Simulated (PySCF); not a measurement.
Gas-phase reaction: 3 CO₂ + 4 H + C₃H₈ → 3 CH₃COOH

Method: PySCF energies plus ideal-gas RRHO corrections (1 bar). The comparison is the NASA 1993 polynomial table, which mixes measured and estimated data. † marks an energy on the PBE0/def2-TZVP geometry and frequencies; other levels use their own. MP2 and CCSD(T) freeze the core. 6-31G* has spherical d functions here. Open shells (unrestricted): H (multiplicity 2); the rest are closed-shell singlets. B3LYP is the form with VWN-RPA correlation. For this reaction the table lies outside the span of B3LYP, CCSD(T), M06-2X, MP2, PBE0, r2SCAN, ωB97M-V, ωB97X-V in their largest bases here; which side is off was not settled. MP2 isn't extrapolated to the basis-set limit; its ΔH°(298 K) is -705.2 kJ in def2-SVP and -784.6 kJ in def2-TZVPP. CCSD(T) isn't extrapolated to the basis-set limit; its ΔH°(298 K) is -780.4 kJ in def2-SVP and -854.5 kJ in def2-TZVPP. The harmonic model lacks anharmonicity and excited electronic states, which grow with temperature; levels with a mode under 35 cm⁻¹ are left out. Internal rotation in C₃H₈, CH₃COOH is treated as a harmonic vibration of one conformer, which makes the entropy rough.

ΔH° and ΔS° at 298 K: table -884 kJ, -520 J/K; B3LYP/6-31G* -838 kJ, -505 J/K; CCSD(T)/def2-SVP† -780 kJ, -504 J/K; MP2/def2-SVP† -705 kJ, -504 J/K; PBE0/def2-QZVP† -861 kJ, -504 J/K; ωB97X-V/def2-TZVP† -873 kJ, -504 J/K.

Question: With the heat capacities included, give log10 K at 500, 600, 1000, 1200, 1400 K for each.

Answer: 
| T (K) | table | B3LYP/6-31G* | CCSD(T)/def2-SVP† | MP2/def2-SVP† | PBE0/def2-QZVP† | ωB97X-V/def2-TZVP† |
|---|---|---|---|---|---|---|
| 500 | 64.7 | 60.8 | 54.9 | 47.0 | 63.3 | 64.5 |
| 600 | 49.1 | 46.0 | 41.1 | 34.5 | 48.2 | 49.1 |
| 1000 | 17.6 | 16.2 | 13.3 | 9.4 | 17.6 | 18.2 |
| 1200 | 9.7 | 8.7 | 6.4 | 3.1 | 9.9 | 10.4 |
| 1400 | 4.1 | 3.4 | 1.4 | -1.5 | 4.4 | 4.8 |
Ten kJ in ΔG° is worth 1.04 decades in K at 500 K and 0.37 at 1400 K. Holding ΔH° and ΔS° at their 298 K values would give 5.8 (table), 4.8 (B3LYP/6-31G*), 2.8 (CCSD(T)/def2-SVP†) at 1400 K.
